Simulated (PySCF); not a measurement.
The aim was a calculation of CH3Cl, triplet, at the geometry of the source list (a higher spin typed on purpose: for a closed-shell molecule this is an excited state) with CASSCF(8,6)/def2-SVP run with PySCF.

The PySCF input:
```python
from pyscf import gto, scf, mcscf
import numpy

mol = gto.Mole()
mol.atom = '''
    C    -0.151000   -0.008000   -0.002100
    Cl    1.623600    0.085200    0.019600
    H    -0.447800   -0.654300   -0.822200
    H    -0.482200   -0.417800    0.947600
    H    -0.542700    0.994900   -0.142800
'''
mol.basis = 'def2-svp'
mol.charge = 0
mol.spin = 2
mol.verbose = 4
mol.build()

mf = scf.ROHF(mol)
mf.kernel()
mc = mcscf.CASSCF(mf, 48, 8)
mc.fix_spin_(ss=2.0)
mc.kernel()
occ = numpy.linalg.eigvalsh(mc.fcisolver.make_rdm1(mc.ci, mc.ncas, mc.nelecas))[::-1]
ss = mc.fcisolver.spin_square(mc.ci, mc.ncas, mc.nelecas)[0]
print('natural occupations', occ.round(4), ' <S^2>', round(ss, 4))
```

The log (banner, timings and long lists left out):

```
damping factor = 0
level_shift factor = 0
DIIS = <class 'pyscf.scf.diis.CDIIS'>
diis_start_cycle = 1
diis_space = 8
diis_damp = 0
SCF conv_tol = 1e-09
SCF conv_tol_grad = None
SCF max_cycles = 50
direct_scf = True
direct_scf_tol = 1e-13
num. doubly occ = 12  num. singly occ = 2
Set gradient conv threshold to 3.16228e-05
init E= -498.941446470898
  HOMO = 0.0931863199276242  LUMO = 0.164342194210277  gap/eV = 1.93625
cycle= 1 E= -498.593140041525  delta_E= 0.348  |g|= 0.23  |ddm|= 6.46
  HOMO = 0.0152373018834644  LUMO = 0.182641321391994  gap/eV = 4.55530
cycle= 2 E= -498.63592098955  delta_E= -0.0428  |g|= 0.216  |ddm|= 2.85
  HOMO = 0.0500729863358251  LUMO = 0.208272692394952  gap/eV = 4.30483
cycle= 3 E= -498.654293826506  delta_E= -0.0184  |g|= 0.0678  |ddm|= 0.28
  HOMO = 0.0615212328116481  LUMO = 0.216090978428061  gap/eV = 4.20606
cycle= 4 E= -498.663518047071  delta_E= -0.00922  |g|= 0.0288  |ddm|= 1.02
  HOMO = 0.0670783403556769  LUMO = 0.214268065470979  gap/eV = 4.00524
cycle= 5 E= -498.664192490179  delta_E= -0.000674  |g|= 0.00659  |ddm|= 0.19
  HOMO = 0.0685157730335351  LUMO = 0.214093613162976  gap/eV = 3.96137
cycle= 6 E= -498.664235423906  delta_E= -4.29e-05  |g|= 0.00194  |ddm|= 0.0635
  HOMO = 0.068218258372871  LUMO = 0.214066465358808  gap/eV = 3.96873
cycle= 7 E= -498.664240072583  delta_E= -4.65e-06  |g|= 0.000705  |ddm|= 0.0334
  HOMO = 0.068419473136339  LUMO = 0.213915388382502  gap/eV = 3.95915
cycle= 8 E= -498.664240479783  delta_E= -4.07e-07  |g|= 0.000111  |ddm|= 0.00286
  HOMO = 0.0683882769382547  LUMO = 0.213927004378274  gap/eV = 3.96031
cycle= 9 E= -498.664240497395  delta_E= -1.76e-08  |g|= 3.45e-05  |ddm|= 0.00218
  HOMO = 0.0683938932478236  LUMO = 0.213927450207258  gap/eV = 3.96017
cycle= 10 E= -498.664240500066  delta_E= -2.67e-09  |g|= 1.4e-05  |ddm|= 0.00021
  HOMO = 0.0683940101800853  LUMO = 0.213926622174292  gap/eV = 3.96014
cycle= 11 E= -498.664240500972  delta_E= -9.05e-10  |g|= 8.02e-06  |ddm|= 8.89e-05
  HOMO = 0.0683933655486686  LUMO = 0.213926849584639  gap/eV = 3.96017
Extra cycle  E= -498.664240501204  delta_E= -2.32e-10  |g|= 5.5e-06  |ddm|= 3.43e-05
converged SCF energy = -498.664240501204
Traceback (most recent call last):
  File "input.py", line 22, in <module>
  File "site-packages/pyscf/mcscf/mc1step.py", line 870, in kernel
  File "site-packages/pyscf/mcscf/casci.py", line 878, in check_sanity
AssertionError
```

Task: What went wrong, and how is it mended?

Result: The active space reaches past the basis. The run stops with an error: `AssertionError`. Mend: 6 orbitals.
```diff
 mf.kernel()
-mc = mcscf.CASSCF(mf, 48, 8)
+mc = mcscf.CASSCF(mf, 6, 8)
 mc.fix_spin_(ss=2.0)
```
The mended run converges to -498.68264 Eh.
